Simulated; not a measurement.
What a trial cell of RuRh relaxes into

Level of theory: DFT PBE, scalar-relativistic, plane waves, PAW. Cutoff 420 eV, Γ-centred k mesh, Gaussian smearing, no spin polarisation in the final step.

The start puts RuRh on the zinc blende structure type (F-43m, No. 216), with Ru in place of Zn, Rh in place of S, at a guessed volume.

```
Ru Rh
1.0
     0.00000    2.43598    2.43598
     2.43598    0.00000    2.43598
     2.43598    2.43598    0.00000
Ru Rh
1 1
Cartesian
  0.0000 0.0000 0.0000
  3.6540 3.6540 3.6540
```

Cell and atoms relax at zero pressure; the relaxation can't lower the symmetry of the start. After a coarse first stage the cell is made exact in the group found at 0.06 Å.

Energies over the elements count from the elements' standard structures at the same level, with no empirical corrections.

Task: What does it relax into?

Result: It keeps F-43m (No. 216). The result has the zinc blende structure. Conventional cell: a = 5.468 Å. Ru has 4 Rh at 2.37 Å; around Rh lie 4 Ru at 2.37 Å.

```
Ru Rh
1.0
     0.00000    2.73402    2.73402
     2.73402    0.00000    2.73402
     2.73402    2.73402    0.00000
Ru Rh
1 1
Direct
  0.00000 0.00000 0.00000
  0.75000 0.75000 0.75000
```

Task: What are its volume, energy, density and gap?

Result: The volume per atom is 20.44 Å³. The density is 8.29 g/cm³, the energy over the elements is 1.12 eV/atom and the gap on the 18×18×18 mesh is 0 eV (a metal).

The final run used a 18×18×18 mesh on its 2-atom cell and 0.10 eV smearing. The k mesh leaves about 4 meV/atom of noise in metals. Symmetry constrained the relaxation, so the result can be a saddle point.

Cost: 3 runs of about 1.1 core-minutes in all, on Arm Neoverse V2 (shared hosts).